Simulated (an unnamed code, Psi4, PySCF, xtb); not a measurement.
Noncovalent pair: HCl (SMILES Cl) (first 2 atoms) with H2S (SMILES S); geometry from B3LYP-D3(BJ)/def2-TZVP.
(charge 0, multiplicity 1):
```xyz
5

Cl     0.55359     0.18616    -0.62661
H      0.47257     0.34889     0.66054
S      0.28024     0.42925     3.03908
H     -0.85093    -0.29505     3.01625
H      1.05026    -0.66217     3.18243
```

Counterpoise-corrected where a basis set is named; no monomer relaxation.

Correlated levels freeze the cores.

Codes used: unnamed code (Gaussian orbitals); Psi4 for SAPT; PySCF for the dispersion terms; xtb for the GFN methods.

```csv
level,interaction energy (kJ/mol)
GFN-FF,-18.0
BLYP/def2-TZVPPD,-11.1
B3LYP-D4/def2-TZVPPD,-17.0
BHLYP/def2-TZVPPD,-11.6
wB97M-V/def2-TZVPPD,?
SCS-MP2/aug-cc-pV(T+d)Z,-11.7
SCS-MP2/aug-cc-pV(Q+d)Z,?
CCSD/aug-cc-pV(T+d)Z,-11.0
SAPT0/jun-cc-pV(D+d)Z,-11.0
```

**Question.** What belongs in the gaps?

**Answer.** 
- wB97M-V/def2-TZVPPD, interaction energy (kJ/mol): -14.2
- SCS-MP2/aug-cc-pV(Q+d)Z, interaction energy (kJ/mol): -12.6

The unnamed code is an electronic-structure program.
